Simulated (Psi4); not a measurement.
# U-wB97M-V/cc-pVTZ (sweep point 9) run of CN (SMILES [C]#N)

Aim: the vertical ionisation energy of CN at U-wB97M-V/cc-pVTZ (sweep point 9), from 2 runs. 

Program for the calculation: Psi4 1.11.

## 1. The molecule

The species is CN (2 atoms), meant as a doublet with charge 0. SMILES: `[C]#N`. Geometry: relaxed at PBE0-D4/def2-TZVP.

Bond lengths: C1–N2 1.160 Å.

## 2. The energy at U-wB97M-V/cc-pVTZ (sweep point 9)

Input file job.dat:

```
memory 1.6 GB

molecule {
  0 2
  C      0.93654827    -0.30311207     0.48225811
  N     -0.93654827     0.30311207    -0.48225811
  units bohr
  symmetry c1
}

set {
  reference uks
  puream true
  scf_type pk
  dft_radial_points 99
  dft_spherical_points 590
  maxiter 150
}

energy_value = energy("wb97m-v/cc-pVTZ")
```

Run with:

```sh
psi4 -n 1 job.dat job.out
```

job.out:

```text
[...]
  Running in c1 symmetry.
[...]
  Nuclear repulsion =   19.157741520241903
[...]
  Multiplicity = 2
[...]
  Nalpha       = 7
  Nbeta        = 6
[...]
    Number of basis functions: 60
[...]
   @UKS iter   1:   -92.61612936626625   -6.89220e-01   8.26281e-03 ADIIS/DIIS
[...]
   @UKS iter  11:   -92.71520741964925   -3.79631e-08   1.68499e-07 DIIS
[...]
   @S^2 Observed:                7.599563342E-01
[...]
    Orbital Energies [Eh]
    ---------------------
    Alpha Occupied:
       1A    -14.567912     2A    -10.462202     3A     -1.083812
       4A     -0.604674     5A     -0.506008     6A     -0.494658
       7A     -0.494658
    Alpha Virtual:
       8A      0.084835     9A      0.084835    10A      0.236630
      11A      0.352193    12A      0.364521    13A      0.364521
      14A      0.534477    15A      0.608384    16A      0.608384
      17A      0.704107    18A      0.710379    19A      0.710379
      20A      0.918689    21A      0.918689    22A      0.967727
      23A      1.263566    24A      1.263566    25A      1.369715
[...]
  @UKS Final Energy:   -92.71520741964925
   => Energetics <=
    Nuclear Repulsion Energy =             19.1577415202419026
    One-Electron Energy =                -162.4827107266021358
    Two-Electron Energy =                  59.2732808683198300
    DFT Exchange-Correlation Energy =      -8.7181379370507468
    Empirical Dispersion Energy =           0.0000000000000000
    VV10 Nonlocal Energy =                  0.0546188554419154
    Total Energy =                        -92.7152074196492322
[...]
 Multipole Moments:
 ------------------------------------------------------------------------------------
     Multipole            Electronic (a.u.)      Nuclear  (a.u.)        Total (a.u.)
 ------------------------------------------------------------------------------------
 L = 1.  Multiply by 2.5417464519 to convert [e a0] to [Debye]
 Dipole X            :         -0.0000000            0.0000000           -0.0000000
 Dipole Y            :          0.0000000           -0.0000000            0.0000000
 Dipole Z            :          0.5826649            0.0015550            0.5842200
 Magnitude           :                                                    0.5842200
[...]
```

It took 31 s on 1 thread of Intel Xeon Platinum 8259CL at 2.50GHz (Skylake/Cascade Lake), shared host; peak memory 0.73 GiB.

## 3. The singlet cation at the same level

Input file input.inp:

```
memory 1.6 GB

molecule molecule1 {
  1 1
  C      0.93654827    -0.30311207     0.48225811
  N     -0.93654827     0.30311207    -0.48225811
  units au
  symmetry c1
}

set {
  puream true
  scf_type pk
  dft_radial_points 99
  dft_spherical_points 590
}

E, wfn = energy('wb97m-v/cc-pVTZ', return_wfn=True)
```

Run with:

```sh
psi4 -n 1 input.inp input.out
```

input.out:

```text
[...]
  Running in c1 symmetry.
[...]
  Nuclear repulsion =   19.157741520241903
[...]
  Multiplicity = 1
[...]
  Nalpha       = 6
  Nbeta        = 6
[...]
    Number of basis functions: 60
[...]
   @RKS iter   1:   -91.97614758092422   -4.92383e-02   9.90311e-03 DIIS/ADIIS
[...]
   @RKS iter   9:   -92.16284970289107   -4.78635e-08   3.07009e-07 DIIS
[...]
    Orbital Energies [Eh]
    ---------------------
    Doubly Occupied:
       1A    -15.020515     2A    -10.932779     3A     -1.479979
       4A     -0.946746     5A     -0.875365     6A     -0.875365
[...]
  @RKS Final Energy:   -92.16284970289107
   => Energetics <=
    Nuclear Repulsion Energy =             19.1577415202419026
    One-Electron Energy =                -157.0201505637450055
    Two-Electron Energy =                  54.1505812956347583
    DFT Exchange-Correlation Energy =      -8.5023445465099599
    Empirical Dispersion Energy =           0.0000000000000000
    VV10 Nonlocal Energy =                  0.0513225914872352
    Total Energy =                        -92.1628497028910658
[...]
 Multipole Moments:
 ------------------------------------------------------------------------------------
     Multipole            Electronic (a.u.)      Nuclear  (a.u.)        Total (a.u.)
 ------------------------------------------------------------------------------------
 L = 1.  Multiply by 2.5417464519 to convert [e a0] to [Debye]
 Dipole X            :          0.0000000            0.0000000            0.0000000
 Dipole Y            :         -0.0000000           -0.0000000           -0.0000000
 Dipole Z            :          0.8282831            0.0015550            0.8298381
 Magnitude           :                                                    0.8298381
[...]
```

It took 20 s on 1 thread of Intel Xeon Platinum 8259CL at 2.50GHz (Skylake/Cascade Lake), shared host; peak memory 0.73 GiB.

## 4. What came out

At U-wB97M-V/cc-pVTZ (sweep point 9):

```
                                          quantity         value
                          doublet CN: total energy  -92.71521 Eh
                         doublet CN: dipole moment        1.48 D
    doublet CN: HOMO energy (highest over α and β)     -13.10 eV
     doublet CN: LUMO energy (lowest over α and β)      -4.34 eV
                                  doublet CN: ⟨S²⟩         0.760
                      singlet cation: total energy  -92.16285 Eh
                       singlet cation: HOMO energy     -23.82 eV
                       singlet cation: LUMO energy     -16.12 eV
                     singlet cation: HOMO–LUMO gap       7.70 eV
vertical ionisation energy (to the singlet cation)     15.030 eV
```

What this shows: The vertical ionisation energy comes to 15.03 eV (1450 kJ/mol). Only the singlet of the ionised species was computed; a triplet could lie lower.
